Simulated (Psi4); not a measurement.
# C2H3S (SMILES [CH]1CS1) at USCAN/6-311G(d,p) (sweep point 6)

What is the vertical ionisation energy of C2H3S at USCAN/6-311G** (sweep point 6)? 

The calculation is run with Psi4 1.11.

4 further runs of the same task are left out: 4 that didn't finish.

## Step 1: The system as given

The species is C2H3S (6 atoms), meant as a doublet with charge 0. As SMILES, `[CH]1CS1`. The coordinates come from a GFN2-xTB relaxation.

Bond lengths: C1–C2 1.457 Å, C1–S3 1.715 Å, C2–S3 1.830 Å, C1–H4 1.072 Å, C2–H5 1.087 Å, C2–H6 1.082 Å. Angles: C1–C2–S3 61.7°, C2–C1–S3 69.9°, C1–S3–C2 48.4°, C1–C2–H5 122.1°, C1–C2–H6 118.4°, S3–C2–H5 116.3°, S3–C2–H6 113.2°, C2–C1–H4 129.4°, S3–C1–H4 124.5°, H5–C2–H6 114.1°.

## Step 2: The energy at USCAN/6-311G(d,p) (sweep point 6)

File c2h3s.dat:

```
memory 1600 mb

molecule mol {
  0 2
  C     -0.089520    -0.880900     0.217140
  C      0.242130     0.530400     0.071840
  S     -1.517460     0.038100    -0.024350
  H      0.204900    -1.715360    -0.388420
  H      0.681530     0.929580    -0.838870
  H      0.478420     1.098190     0.962660
  symmetry c1
}

set {
  basis 6-311G**
  reference uks
  puream true
  scf_type pk
  dft_radial_points 99
  dft_spherical_points 590
  maxiter 150
}

e, wfn = energy('scan', return_wfn=True)
print_variables()
```

Launch:

```sh
$ psi4 -n 1 c2h3s.dat c2h3s.out
```

c2h3s.out:

```text
[...]
  Running in c1 symmetry.
[...]
  Nuclear repulsion =   94.399016000517278
[...]
  Multiplicity = 2
[...]
  Nalpha       = 16
  Nbeta        = 15
[...]
    Number of basis functions: 80
[...]
   @UKS iter   1:  -475.71813328890323    1.97952e-01   1.12265e-02 ADIIS/DIIS
[...]
   @UKS iter  11:  -476.13650423816068   -2.46417e-08   6.88508e-07 DIIS
[...]
   @S^2 Observed:                7.557782419E-01
[...]
    Orbital Energies [Eh]
    ---------------------
    Alpha Occupied:
       1A    -88.526164     2A    -10.085924     3A    -10.080252
       4A     -7.865687     5A     -5.811345     6A     -5.808379
       7A     -5.803662     8A     -0.852595     9A     -0.604955
      10A     -0.572092    11A     -0.458774    12A     -0.429831
      13A     -0.326874    14A     -0.316327    15A     -0.267330
      16A     -0.182469
    Alpha Virtual:
      17A     -0.025831    18A      0.040092    19A      0.070846
      20A      0.081571    21A      0.120783    22A      0.180423
      23A      0.210145    24A      0.221611    25A      0.264861
[...]
  @UKS Final Energy:  -476.13650423816068
   => Energetics <=
    Nuclear Repulsion Energy =             94.3990160005172783
    One-Electron Energy =                -841.2669140660044604
    Two-Electron Energy =                 308.3982330347835727
    DFT Exchange-Correlation Energy =     -37.6668392074570235
    Empirical Dispersion Energy =           0.0000000000000000
    VV10 Nonlocal Energy =                  0.0000000000000000
    Total Energy =                       -476.1365042381606827
[...]
 Multipole Moments:
 ------------------------------------------------------------------------------------
     Multipole            Electronic (a.u.)      Nuclear  (a.u.)        Total (a.u.)
 ------------------------------------------------------------------------------------
 L = 1.  Multiply by 2.5417464519 to convert [e a0] to [Debye]
 Dipole X            :         -2.8756981            3.4197012            0.5440031
 Dipole Y            :         -0.3023786            0.4225024            0.1201237
 Dipole Z            :          0.1355136           -0.3652949           -0.2297813
 Magnitude           :                                                    0.6026347
[...]
```

Wall time 88 s (1 thread of Intel Xeon at 2.50GHz (Skylake/Cascade Lake), shared host); peak memory 1.1 GiB.

## Step 3: The singlet cation, same level

File job.inp:

```
memory 1600 MB

molecule {
  1 1
  C     -0.089520    -0.880900     0.217140
  C      0.242130     0.530400     0.071840
  S     -1.517460     0.038100    -0.024350
  H      0.204900    -1.715360    -0.388420
  H      0.681530     0.929580    -0.838870
  H      0.478420     1.098190     0.962660
  symmetry c1
}

set puream true
set scf_type pk
set dft_radial_points 99
set dft_spherical_points 590

E, wfn = energy("scan/6-311G**", return_wfn=True)
```

Launch:

```sh
$ psi4 -n 1 job.inp job.out
```

job.out:

```text
[...]
  Running in c1 symmetry.
[...]
  Nuclear repulsion =   94.399016000517278
[...]
  Multiplicity = 1
[...]
  Nalpha       = 15
  Nbeta        = 15
[...]
    Number of basis functions: 80
[...]
   @RKS iter   1:  -475.46119743598172    4.54888e-01   1.04142e-02 ADIIS/DIIS
[...]
   @RKS iter  10:  -475.82704701362348   -4.25410e-09   3.69340e-07 DIIS
[...]
    Orbital Energies [Eh]
    ---------------------
    Doubly Occupied:
       1A    -88.836832     2A    -10.403352     3A    -10.337064
       4A     -8.173046     5A     -6.117137     6A     -6.116590
       7A     -6.111660     8A     -1.130517     9A     -0.864001
      10A     -0.836040    11A     -0.717700    12A     -0.678158
      13A     -0.598988    14A     -0.576329    15A     -0.521556
[...]
  @RKS Final Energy:  -475.82704701362348
   => Energetics <=
    Nuclear Repulsion Energy =             94.3990160005172783
    One-Electron Energy =                -832.5225280641698191
    Two-Electron Energy =                 299.6109921520992430
    DFT Exchange-Correlation Energy =     -37.3145271020701585
    Empirical Dispersion Energy =           0.0000000000000000
    VV10 Nonlocal Energy =                  0.0000000000000000
    Total Energy =                       -475.8270470136234849
[...]
 Multipole Moments:
 ------------------------------------------------------------------------------------
     Multipole            Electronic (a.u.)      Nuclear  (a.u.)        Total (a.u.)
 ------------------------------------------------------------------------------------
 L = 1.  Multiply by 2.5417464519 to convert [e a0] to [Debye]
 Dipole X            :         -2.7207083            3.4197012            0.6989929
 Dipole Y            :         -0.6101510            0.4225024           -0.1876487
 Dipole Z            :          0.2175760           -0.3652949           -0.1477189
 Magnitude           :                                                    0.7386636
[...]
```

It took 56 s on 1 thread of Intel Xeon at 2.50GHz (Skylake/Cascade Lake), shared host; peak memory 1.1 GiB.

## Step 4: Results

Level: USCAN/6-311G** (sweep point 6).

| quantity | value |
| --- | --- |
| doublet C2H3S: total energy | -476.13650 Eh |
| doublet C2H3S: dipole moment | 1.53 D |
| doublet C2H3S: HOMO energy (highest over α and β) | -4.97 eV |
| doublet C2H3S: LUMO energy (lowest over α and β) | -2.44 eV |
| doublet C2H3S: ⟨S²⟩ | 0.756 |
| singlet cation: total energy | -475.82705 Eh |
| singlet cation: HOMO energy | -14.19 eV |
| singlet cation: LUMO energy | -11.58 eV |
| singlet cation: HOMO–LUMO gap | 2.61 eV |
| vertical ionisation energy (to the singlet cation) | 8.421 eV |

In words: Removing an electron at fixed nuclei costs 8.42 eV (194 kcal/mol). Only the singlet of the ionised species was computed; a triplet could lie lower.
